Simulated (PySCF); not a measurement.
SiH2, SMILES [SiH2] (connectivity only; charge and spin as stated), neutral, multiplicity 1. Heavy atoms are numbered as in [SiH2:1]. Hydrogens are named by the atom that carries them.

Coordinates come from a r2SCAN-D4/def2-TZVPD optimisation. The isomer is the one that the SMILES or the coordinates give; other isomers of the formula were not compared.

All values below come from PBE/def2-TZVPD (PySCF).

ESP charges are fitted to the potential on shells at 1.4 to 2.0 van der Waals radii. Atomic charges (e), one atom of each kind:

| atom | meta-Löwdin | IAO | ESP fit |
|---|---|---|---|
| Si1 (SiH2) | 0.15 | 0.21 | (withheld) |
| H on Si1 | -0.08 | -0.10 | (withheld) |

### Question
Fill in the missing entries. (Estimate from the structure and the level; the computed values follow.)

### Answer

- Si1 (SiH2), ESP fit: 0.05
- H on Si1, ESP fit: -0.02
